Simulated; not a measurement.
The gradient vanishes at this geometry of methylamine (point group Cs).

```xyz
7

C     -0.5324     0.1888     0.0891
N      0.9187     0.0089    -0.0208
H     -1.1497    -0.6719    -0.2368
H     -0.8347     1.0620    -0.5071
H     -0.7912     0.4091     1.1350
H      1.1746    -0.1968    -0.9884
H      1.2146    -0.7998     0.5291
```
Charge 0, spin multiplicity 1.

A frequency calculation with PBE/def2-TZVP, restricted follows. What does it show?

Minimum. Modes (cm⁻¹): 301, 813, 948, 1040, 1132, 1306, 1404, 1442, 1466, 1613, 2894, 2996 (the lowest ones).
